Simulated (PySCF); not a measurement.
C5H6O.
Bonds: C1–C2, C2–C3 (aromatic), C3–C4 (aromatic), C4–O5 (aromatic), O5–C6 (aromatic), C2–C6 (aromatic). Hydrogens: H7, H8, H9 on C1; H10 on C3; H11 on C4; H12 on C6.

The closed-shell ground state was solved at several levels (PySCF, density fitting, gas phase, non-relativistic). Geometry: PBE0-D3(BJ)/def2-TZVP; no solvent, vibrations or thermal averaging.

| level | basis functions | HOMO (eV) | LUMO (eV) | gap (eV) | dipole (D) |
| --- | --- | --- | --- | --- | --- |
| KT3/pcSseg-2 | 300 | -5.45 | -0.56 | 4.89 | 0.87 |
| PBE0/pcSseg-2 | 300 | -6.50 | 0.36 | 6.86 | 0.94 |
| B97-2/pcSseg-2 | 300 | -6.25 | 0.31 | 6.56 | 0.93 |

**Question.** What might wB97X-D/pcSseg-2 (300 basis functions) give for the same quantities?

**Answer.** HOMO -8.30 eV, LUMO 2.16 eV, gap 10.46 eV, dipole 0.95 D.

**Question.** Over all these levels, which gives the widest orbital gap and which the narrowest?

**Answer.** wB97X-D/pcSseg-2 (range-separated hybrid) has the widest, 10.46 eV, and KT3/pcSseg-2 (GGA) the narrowest, 4.89 eV. From the narrowest to the widest the HOMO moves by -2.85 eV and the LUMO by +2.72 eV.

**Question.** In the pcSseg-2 basis, how does the gap go with the fixed share of exact exchange?

**Answer.** KT3 (0 %) 4.89 eV; B97-2 (21 %) 6.56 eV; PBE0 (25 %) 6.86 eV. Each rise in the share widens the gap here.

**Question.** How far do the dipole and the HOMO energy spread over the levels?

**Answer.** The dipole runs from 0.87 to 0.95 D (mean 0.92 D) and the HOMO from -8.30 to -5.45 eV.

Wall time of the runs with 12 atoms in the input: B97-2/pcSseg-2 NMR shielding, 25 s; PBE0/pcSseg-2 NMR shielding, 28 s; wB97X-D/pcSseg-2 NMR shielding, 33 s; KT3/pcSseg-2 NMR shielding, 42 s. They ran on one thread of AMD EPYC 9R45. This isn't a like-for-like benchmark. The hosts were shared with other jobs.
